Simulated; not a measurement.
# What a trial cell of Mg₅Pd relaxes into

These are results of an electronic-structure code, DFT PBE, scalar-relativistic, plane waves, PAW, not measurements.

Mg₅Pd was placed on the CaCu5 structure type (P6/mmm, No. 191), with Pd in place of Ca, Mg in place of Cu, at a guessed volume.

Input of the last, converged step (default PAW datasets):

```yaml
crystal:
  lattice:
    - [5.5527469226, 0.0, 0.0]
    - [-2.7763734613, 4.8088198957, 0.0]
    - [0.0, 0.0, 5.0139449544]
  atoms:
    - { symbol: Mg, position: [0.3333333333, 0.6666666667, 0.0] }
    - { symbol: Mg, position: [0.6666666667, 0.3333333333, 0.0] }
    - { symbol: Mg, position: [0.5, 0.0, 0.5] }
    - { symbol: Mg, position: [0.5, 0.5, 0.5] }
    - { symbol: Mg, position: [0.0, 0.5, 0.5] }
    - { symbol: Pd, position: [0.0, 0.0, 0.0] }
basis:
  ecutwfc: 420
kpoints:
  mp_grid: { grid: [12, 12, 8] }
hamiltonian:
  xc: pbe
scf:
  occupations: { method: gaussian, width: 0.1 }
output:
  forces: true
  stress: true
  eigenvalues: true
relax:
  adjacent_minimum: "off"
  f_tol: 0.01
  max_steps: 80
  cell: { stress_tol: 0.05 }
```

Launched as:

```bash
dft run input.yaml --threads 1 --pin off --max-ram 2560MiB --backend cpu --events-out ev --progress --plain --runs-dir out
```

The run took 47 s on 1 thread of Intel(R) Xeon(R) 6975P-C (Granite Rapids) (shared host), peak memory 0.66 GiB.

End of the output:

```
SCF converged after 9 iterations
Free energy (F): -16590.802873 eV
Harris-Foulkes:  -16590.802873 eV  (|F-HF|=7.28e-12)
Internal energy: -16590.788839 eV  (E = F + TS)
E sigma→0 (E₀):  -16590.795856 eV
Entropy (-TS):   -0.014033 eV (-2.339 meV/atom)
Fermi energy:    6.598641 eV
--- Per-component energies (eV) ---
  E_band       = -2098.407644
  E_kinetic    = 887.614716
  E_local      = -10827.049619  (includes V_loc(G=0)·N_el)
  E_nonlocal   = 696.905126
  E_hartree    = 4003.068967
  E_xc         = -309.688301
  E_vxc        = -393.308116  (∫ρ·V_xc dr)
  E_paw        = -5212.162080  (= ΣΔE_a)
  E_vpaw       = -468.707870  (= ΣTr[D̂ρ^β])
  E_aug_tail   = 0.000186  (compensation charges beyond the density's cutoff)
  E_ewald      = -5829.477834
  E_smearing   = -0.014033  (= −TS)
  E_closure    =  0.000000  (closes the sum)
  Σ components = -16590.802873   (vs F -16590.802873, Δ=0.00e0)
--- Forces (eV/Å), atoms counted from 1 ---
  atom   1  Mg     0.00000000     0.00000000     0.00000000
  atom   2  Mg     0.00000000     0.00000000     0.00000000
  atom   3  Mg     0.00000000     0.00000000     0.00000000
  atom   4  Mg     0.00000000     0.00000000     0.00000000
  atom   5  Mg     0.00000000     0.00000000     0.00000000
  atom   6  Pd     0.00000000     0.00000000     0.00000000
  max |Σ_I F_I| component: 3.47e-18 eV/Å
--- Stress (GPa, compression-positive) ---
        0.002047       0.000000       0.000000
        0.000000       0.002047       0.000000
        0.000000       0.000000       0.005574
  P = ⅓ Tr σ = 0.0032 GPa (0.032 kbar)
--- Relaxed structure (3 steps of the walk, 3 accepted, 1 SCFs on fresh bases) ---
  F+E_penalty+E_count = -16590.80287266 eV   max|allowed force component| = 2.891e-18 eV/Å   (the final SCF, on the basis selected at the relaxed cell)
  cell:  # Å, volume = 134.3215 Å³
    - [5.527940, 0.000000, 0.0]
    - [-2.763970, 4.787336, 0.0]
    - [0.0, 0.0, 5.075610]
  atoms:
    - { symbol: Mg, position: [0.333333, 0.666667, 0.0] }
    - { symbol: Mg, position: [0.666667, 0.333333, 0.0] }
    - { symbol: Mg, position: [0.500000, 0.000000, 0.5] }
    - { symbol: Mg, position: [0.500000, 0.500000, 0.5] }
    - { symbol: Mg, position: [0.0, 0.500000, 0.5] }
    - { symbol: Pd, position: [0.000000, 0.000000, 0.0] }
```

Absolute energies hang on the potentials; compare differences alone.

The result has space group P6/mmm (No. 191). Around Mg on Wyckoff site c (2 atoms of the primitive cell) lie 6 Mg at 3.00 Å, 3 Mg at 3.19 Å and 3 Pd at 3.19 Å; Mg on Wyckoff site g (3 atoms of the primitive cell) is coordinated by 4 Mg at 2.76 Å and 4 Mg at 3.00 Å; Pd is coordinated by 6 Mg at 3.19 Å.

Against the elements it lies at 0.18 eV/atom. Formation energies are uncorrected and refer to the elements' standard structures at the same level.

For metals, differences of a few meV/atom aren't resolved.

A structure relaxed within its symmetry needn't be a true minimum.